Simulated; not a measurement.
The input, for the program:

```yaml
crystal:
  periodic: [false, false, false]
  atoms:
    - {symbol: N, position_ang: [-0.132031, 0.005980, 0.675197]}
    - {symbol: C, position_ang: [0.116328, -0.010162, -0.677868]}
    - {symbol: H, position_ang: [0.758687, 0.049148, 1.204459]}
    - {symbol: H, position_ang: [-0.133860, 0.913188, -1.229109]}
    - {symbol: H, position_ang: [-0.176245, -0.924342, -1.280598]}
basis:
  gaussian: {orbitals: def2-SVP}
magnetization: {spin_polarized: false, initial_magnetization: 2}
hamiltonian: {xc: r2scan}
correlation: {method: fic_mrcisd_q, electrons: outside_noble_gas, active_space: {window: {electrons: 4, orbitals: 4}}}
accuracy: high
```

```sh
$ dft run in.yaml --threads 1 --pin off --events-out ev --progress --plain --max-ram 2393MiB
```

Question: One thing in this input was set wrong on purpose, beside settings that are merely unusual. What is the gravest fault, and what does the program do?

Answer: Active space on a functional. How the run ends: refused.
```
Error: invalid value for `correlation.active_space`: it starts from restricted Hartree–Fock orbitals; set hamiltonian.xc: hf without magnetization.spin_polarized
```

Run time: the run behind this (5 atoms in its input) lasted 0.03 s of wall time on one thread of Arm Neoverse V2. The host was shared, and the program was a development build.
